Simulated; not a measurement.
# One shape, several levels: triplet BH3O

We compute a comparison of 6 runs (UHF/STO-3G, UBHLYP/STO-3G, UBLYP/STO-3G, UPBE0/STO-3G, USVWN5/STO-3G, UBCCD(T)/STO-3G) of triplet BH3O. 

Program for the calculation: unnamed code.

46 further runs of the same task are left out: 46 set aside as unsound or not needed.

### 1 The molecule

BH3O has 5 atoms, charge 0, and is taken as a triplet. As SMILES of the parent species, `BO`. The coordinates come from a PBE0-D4/def2-TZVP relaxation. That shape belongs to the parent species and isn't relaxed for this state.

Bond lengths: B1–O2 1.348 Å, B1–H3 1.196 Å, B1–H4 1.202 Å, O2–H5 0.961 Å. Angles: B1–O2–H5 113.5°, O2–B1–H3 116.8°, O2–B1–H4 120.7°, H3–B1–H4 122.5°.

### 2 A single-point energy at UHF/STO-3G (run 1)

Input file in.yaml:

```yaml
crystal:
  periodic: [false, false, false]
  atoms:
    - {symbol: B, position_ang: [-0.226600, -0.352800, 0.074700]}
    - {symbol: O, position_ang: [0.413500, 0.801800, 0.345900]}
    - {symbol: H, position_ang: [-0.820300, -0.865500, 0.977800]}
    - {symbol: H, position_ang: [-0.190600, -0.828900, -1.028100]}
    - {symbol: H, position_ang: [0.874000, 1.171800, -0.411700]}
basis:
  gaussian:
    orbitals: STO-3G
magnetization:
  spin_polarized: true
  initial_magnetization: 2
hamiltonian:
  xc: hf
accuracy: high
```

Launch:

```
dft run in.yaml --threads 1 --pin off --max-ram 2610MiB --events-out events.jsonl --progress --plain --runs-dir runs
```

The log of the run:

```text
Warning: RAYON_NUM_THREADS=1 ignored (pool sized by the plan → 1); use --threads N
Functional definition: HF
  name "HF"
  exchange = exact_x
  correlation = 0
207 factors; integrals over basis functions are off by at most 3.6e-8 eV
mean field evaluation 1: about -2712.0103 eV, gradient 9.8e0 eV
mean field evaluation 2: about -2712.0754 eV, gradient 9.8e0 eV
mean field evaluation 4: about -2713.0131 eV, gradient 1.2e0 eV
mean field evaluation 8: about -2713.2616 eV, gradient 8.9e-1 eV
mean field evaluation 16: about -2713.8461 eV, gradient 1.2e-4 eV
mean field evaluation 32: about -2713.2655 eV, gradient 2.2e-1 eV
mean field evaluation 64: about -2713.1741 eV, gradient 7.1e-1 eV
mean field -2713.84607160 eV, -99.7320036205 hartree, gradient 2.7e-8 eV, S^2 2.017564; 3 other end points of the search recorded, 0 dependent functions left out
reference -2713.84607160 eV, -99.7320036205 hartree; 9, 7 occupied and 4, 6 virtual orbitals, 207 factors
Total energy: -2713.84607160 eV, -99.7320036205 hartree
```

Wall time 0.12 s (1 thread of Arm Neoverse V1, shared host).

### 3 A single-point energy at UBHLYP/STO-3G (run 2)

Input file run.yaml:

```yaml
crystal:
  periodic: [false, false, false]
  atoms:
    - {symbol: B, position_ang: [-0.226600, -0.352800, 0.074700]}
    - {symbol: O, position_ang: [0.413500, 0.801800, 0.345900]}
    - {symbol: H, position_ang: [-0.820300, -0.865500, 0.977800]}
    - {symbol: H, position_ang: [-0.190600, -0.828900, -1.028100]}
    - {symbol: H, position_ang: [0.874000, 1.171800, -0.411700]}
basis:
  gaussian:
    orbitals: STO-3G
magnetization:
  spin_polarized: true
  initial_magnetization: 2
hamiltonian:
  xc: {name: BHLYP}
accuracy: high
```

Launch:

```
dft run run.yaml --threads 1 --pin off --max-ram 2610MiB --events-out events.jsonl --progress --plain --runs-dir runs
```

The log of the run:

```text
Warning: RAYON_NUM_THREADS=1 ignored (pool sized by the plan → 1); use --threads N
Functional definition: BHLYP
  name "BHLYP"
  parameter a = 0.5
  exchange = (1 - a)*b88_x + a*exact_x
  correlation = lyp_c
207 factors; integrals over basis functions are off by at most 3.6e-8 eV
mean field evaluation 1: about -2726.5852 eV, gradient 7.7e0 eV
mean field evaluation 2: about -2727.1311 eV, gradient 2.2e0 eV
mean field evaluation 4: about -2727.1719 eV, gradient 3.0e-1 eV
mean field evaluation 8: about -2727.1876 eV, gradient 4.5e-2 eV
mean field evaluation 16: about -2727.1877 eV, gradient 1.3e-4 eV
mean field evaluation 32: about -2727.1062 eV, gradient 5.9e-1 eV
mean field -2727.18769839 eV, -100.2222993615 hartree, gradient 8.7e-8 eV, S^2 2.003237; 2 other end points of the search recorded, 0 dependent functions left out
reference -2727.18771479 eV, -100.2222999642 hartree; 9, 7 occupied and 4, 6 virtual orbitals, 207 factors
Total energy: -2727.18771479 eV, -100.2222999642 hartree
```

It took 1.6 s on 1 thread of Arm Neoverse V1, shared host; peak memory 0.11 GiB.

Runs 3 to 4 aren't shown in full; the table further down has their settings and results.

### 4 A single-point energy at USVWN5/STO-3G (run 5)

Input file input.yaml:

```yaml
crystal:
  periodic: [false, false, false]
  atoms:
    - {symbol: B, position_ang: [-0.226600, -0.352800, 0.074700]}
    - {symbol: O, position_ang: [0.413500, 0.801800, 0.345900]}
    - {symbol: H, position_ang: [-0.820300, -0.865500, 0.977800]}
    - {symbol: H, position_ang: [-0.190600, -0.828900, -1.028100]}
    - {symbol: H, position_ang: [0.874000, 1.171800, -0.411700]}
basis:
  gaussian: {orbitals: STO-3G}
total_charge: 0
magnetization: {spin_polarized: true, initial_magnetization: 2}
hamiltonian: {xc: {name: SVWN5}}
accuracy: high
```

Launch:

```
dft run input.yaml --threads 1 --pin off --max-ram 2610MiB --events-out events.jsonl --progress --plain --runs-dir runs
```

The log of the run:

```text
Warning: RAYON_NUM_THREADS=1 ignored (pool sized by the plan → 1); use --threads N
Functional definition: SVWN5
  name "SVWN5"
  exchange = slater_x
  correlation = vwn5_c
207 factors; integrals over basis functions are off by at most 3.6e-8 eV
mean field evaluation 1: about -2704.1264 eV, gradient 1.2e1 eV
mean field evaluation 2: about -2701.0656 eV, gradient 2.1e1 eV
mean field evaluation 4: about -2705.3873 eV, gradient 5.7e-1 eV
mean field evaluation 8: about -2705.3506 eV, gradient 6.1e-2 eV
mean field evaluation 16: about -2705.3506 eV, gradient 1.1e-6 eV
mean field -2705.35059894 eV, -99.4198007585 hartree, gradient 4.1e-8 eV, S^2 2.000343; 3 other end points of the search recorded, 0 dependent functions left out
reference -2705.35060057 eV, -99.4198008185 hartree; 9, 7 occupied and 4, 6 virtual orbitals, 207 factors
Total energy: -2705.35060057 eV, -99.4198008185 hartree
```

Run time: 0.76 s. Hardware: 1 thread of Arm Neoverse V1, shared host; peak memory 0.095 GiB.

### 5 A single-point energy at UBCCD(T)/STO-3G (run 6)

input.yaml: that of step 4 with these lines changed.

```diff
@@ -1 +1,3 @@
+basis:
+  gaussian: {orbitals: STO-3G}
 crystal:
@@ -8,7 +10,5 @@
     - {symbol: H, position_ang: [0.874000, 1.171800, -0.411700]}
-basis:
-  gaussian: {orbitals: STO-3G}
-total_charge: 0
+accuracy: high
+scf: {omitted_lower_state_checks: [cluster_reference, increment]}
 magnetization: {spin_polarized: true, initial_magnetization: 2}
-hamiltonian: {xc: {name: SVWN5}}
-accuracy: high
+correlation: {method: bccd_t, frozen_orbitals: {B: 1, H: 0, O: 1}}
```

Launch:

```
dft run input.yaml --threads 1 --pin off --max-ram 2610MiB --events-out events.jsonl --progress --plain --runs-dir runs
```

The log of the run:

```text
Warning: RAYON_NUM_THREADS=1 ignored (pool sized by the plan → 1); use --threads N
[... 13 lines left out ...]
2 core orbitals not correlated: weight in the atoms' cores, before any rotation towards them, 1.000 or more for the frozen orbitals, at most 0.000 for the correlated occupied ones
[... 34 lines left out ...]
Total energy: -2715.86568311 eV, -99.8062229743 hartree
Checks for a lower state left out: cluster_reference, increment
```

It took 0.24 s on 1 thread of Arm Neoverse V1, shared host.

### 6 Overview of the runs

```tsv
run	level	frozen core orbitals	energy (Eh)	⟨S²⟩	wall time
1	UHF/STO-3G	–	-99.732004	2.018	0.12 s
2	UBHLYP/STO-3G	–	-100.222300	2.003	1.6 s
3	UBLYP/STO-3G	–	-100.236950	2.001	1.3 s
4	UPBE0/STO-3G	–	-100.167447	2.001	1.4 s
5	USVWN5/STO-3G	–	-99.419801	2.000	0.76 s
6	UBCCD(T)/STO-3G	2	-99.806223	2.018	0.24 s
```

### 7 Results

| quantity | value |
| --- | --- |
| run 6: total energy | -99.80622 Eh |
| run 6: correlation energy (2 core orbitals frozen) | -74.2 mEh |
| run 6: (T) correction | -0.45 mEh |
| run 6: ⟨S²⟩ of the reference determinant | 2.018 |

In words: Totals of different functionals can't be ranked against each other. In runs 1, 2, 3, 4, 5, 6 the basis is minimal, so the values are rough. All runs together took 5.5 s, the longest 1.6 s.
